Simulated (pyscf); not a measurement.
## Routes from H₂Se + Cl–Ge:–Cl [singlet]

Candidate steps break at most two bonds and form at most two. Each was searched with GFN2-xTB (tblite) first. PySCF, gas phase, ωB97X-D3(BJ)/def2-SVP geometries. Energies: ωB97M-D3(BJ)/def2-TZVP, eV, from the separated reactants, singlet surface; ΔG‡ with ideal gas, 1 atm, RRHO with modes under 100 cm⁻¹ raised to 100, one conformer, R ln 2 for chiral ones without a mode under 150 cm⁻¹.

```json
[
 {"products": "Cl–Ge:–SeH [singlet] + HCl", "type": "four-centre exchange", "ΔE‡": "0.31", "ΔE": "+0.17", "ΔG‡ 298 K": "0.73", "ΔG‡ 900 K": "1.66", "ν‡ (cm⁻¹)": "764i"},
 {"products": "Cl–Ge(Cl)=Se + H₂", "type": "concerted two-bond exchange", "ΔE‡": "1.90", "ΔE": "+0.26", "ΔG‡ 298 K": "2.30", "ΔG‡ 900 K": "3.15", "ν‡ (cm⁻¹)": "712i"}
]
```

Row 1: On the reactant side the descent ends in an adduct with a Ge–Se contact, 0.56 eV under the separated species and 0.65 eV under the saddle at ωB97X-D3(BJ)/def2-TZVP. On the product side the descent ends in a complex, 0.24 eV under the separated species and 0.30 eV under the saddle at ωB97X-D3(BJ)/def2-TZVP. Row 2: On the reactant side the descent ends in a bound adduct, 0.53 eV under the separated species and 2.24 eV under the saddle at ωB97X-D3(BJ)/def2-TZVP. 

Candidates for which no direct saddle was found, with how the search ended (this doesn't prove that none exists):
- Cl–GeH(Cl)–SeH: saddle search did not converge

Plain bond fissions and candidates not yet searched are not listed, and one of them may be faster. Each barrier is that of the saddle found; lower ones may exist. Elements up to Kr have no core potential and no relativistic terms here.
